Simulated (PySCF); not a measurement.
Isomers of C4H7F, mass 74.053 u with the commonest isotopes. Method: PySCF, PBE0-D3(BJ)/def2-SVP geometry optimisation, gas phase. One conformer each, none proved a minimum here; rigid rotors.

Question: Order these by out-of-plane moment Σ m c² = (Ia + Ib − Ic)/2, smallest first.
A. `[F:1][CH2:2][CH:3]1[CH2:4][CH2:5]1` with F1–C2–C3–C4 -150°
B. `[CH2:1]=[CH:2][CH2:3][CH2:4][F:5]` with C1–C2–C3–C4 125°, C2–C3–C4–F5 60°
C. `[CH2:1]=[C:2]([CH3:3])[CH2:4][F:5]` with C1–C2–C4–F5 2°
D. `[CH3:1]/[CH:2]=[CH:3]\[CH2:4][F:5]` with C2–C3–C4–F5 -135°
E. `CC1(F)CC1`
F. `[CH3:1][CH2:2]/[CH:3]=[CH:4]\[F:5]` with C1–C2–C3–C4 -121°

Answer: C (3.18 u·Å²), D (8.68 u·Å²), B (9.57 u·Å²), A (10.83 u·Å²), F (11.31 u·Å²), E (21.86 u·Å²).

Question: Order these by rotational constant C, smallest first.
A. `[CH3:1]/[CH:2]=[CH:3]\[CH2:4][F:5]` with C2–C3–C4–F5 -135°
B. `[CH2:1]=[CH:2][CH2:3][CH2:4][F:5]` with C1–C2–C3–C4 125°, C2–C3–C4–F5 60°
C. `CC1(F)CC1`
D. `[F:1][CH2:2][CH:3]1[CH2:4][CH2:5]1` with F1–C2–C3–C4 -150°
E. `C/C=C(\C)F`
F. `[F:1][CH:2]1[CH2:3][CH2:4][CH2:5]1` with F1–C2–C3–C4 -142°, C2–C3–C4–C5 21°, C3–C4–C5–C2 -21°, F1–C2–C5–C4 142°
G. `[CH2:1]=[C:2]([CH3:3])[CH2:4][F:5]` with C1–C2–C4–F5 2°

Answer: A (2264 MHz), B (2416 MHz), E (2632 MHz), G (2710 MHz), D (2869 MHz), F (3440 MHz), C (4005 MHz).

Question: Order these by dipole moment, smallest first.
A. `[CH2:1]=[CH:2][CH2:3][CH2:4][F:5]` with C1–C2–C3–C4 125°, C2–C3–C4–F5 60°
B. `[F:1][CH2:2][CH:3]1[CH2:4][CH2:5]1` with F1–C2–C3–C4 -150°
C. `[CH2:1]=[C:2]([CH3:3])[CH2:4][F:5]` with C1–C2–C4–F5 2°
D. `[CH3:1]/[CH:2]=[CH:3]\[CH2:4][F:5]` with C2–C3–C4–F5 -135°
E. `[CH3:1][CH2:2]/[CH:3]=[CH:4]\[F:5]` with C1–C2–C3–C4 -121°

Answer: E (1.25 D), A (1.59 D), B (1.77 D), C (1.93 D), D (2.14 D).

```
    SMILES  point group  Ia (u·Å²)  Ib (u·Å²)  Ic (u·Å²)      κ  μa (D)  μb (D)  μc (D)
    C=CCCF           C1      38.79     189.51     209.16  -0.95    0.58    1.44    0.33
  C/C=C\CF           C1      37.56     203.02     223.21  -0.96    1.92    0.31    0.88
 CC1(F)CC1           Cs      75.14      94.76     126.17  -0.02    0.56    1.51    0.00
   FCC1CC1           C1      39.31     158.51     176.16  -0.94    1.49    0.95    0.13
  C=C(C)CF      near Cs      55.41     137.43     186.47  -0.70    1.54    1.17    0.02
   FC1CCC1           Cs      48.75     116.94     146.91  -0.75    1.61    0.00    0.48
C/C=C(\C)F           Cs      58.26     140.08     192.02  -0.68    1.10    1.23    0.00
  CC/C=C\F           C1      41.22     189.66     208.25  -0.95    0.70    1.03    0.05
```

Time and hardware: 8 timed runs behind this (PBE0-D3(BJ)/def2-SVP geometry optimisation; inputs of 12 atoms) took 10 s to 1.9 min of wall time each (median 44 s), on one thread of Arm Neoverse N1 or Arm Neoverse V1 (where recorded). Some hosts were shared with other jobs, which can slow a run.
